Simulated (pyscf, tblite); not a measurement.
Routes from HGa=AsH + silane (SiH₄)

Candidate steps break at most two bonds and form at most two. Each was searched with GFN2-xTB (tblite) first. Structures and frequencies: ωB97X-D3(BJ)/def2-SVP in PySCF. Energies: ωB97M-D3(BJ)/def2-TZVP, kcal/mol, from the separated reactants, singlet surface; ΔG‡ with ideal gas, 1 atm, RRHO with modes under 100 cm⁻¹ raised to 100, one conformer, R ln 2 for chiral ones without a mode under 150 cm⁻¹.

| products | type | ΔE‡ | ΔE | ΔG‡ 298 K | ΔG‡ 900 K | ν‡ (cm⁻¹) |
|---|---|---|---|---|---|---|
| H₃Si–AsH–GaH₂ | addition across a multiple bond or ene-type step | 13.0 | -29.7 | 24.6 | 45.8 | 363i |
| H₃Si–Ga=AsH + H₂ | four-centre exchange | 41.9 | -0.1 | 50.8 | 68.9 | 1504i |

Row 1: On the reactant side the descent ends in a complex, 5.0 kcal/mol under the separated species and 13.6 kcal/mol under the saddle at ωB97X-D3(BJ)/def2-TZVP. Row 2: On the reactant side the descent ends in a complex, 4.7 kcal/mol under the separated species and 44.0 kcal/mol under the saddle at ωB97X-D3(BJ)/def2-TZVP. 

Candidates for which no direct saddle was found, with how the search ended (this doesn't prove that none exists):
- H₃Si–As=GaH + H₂: search ended on a saddle between other species

Plain bond fissions and candidates not yet searched are not listed, and one of them may be faster. Each barrier is that of the saddle found; lower ones may exist. Elements up to Kr have no core potential and no relativistic terms here.
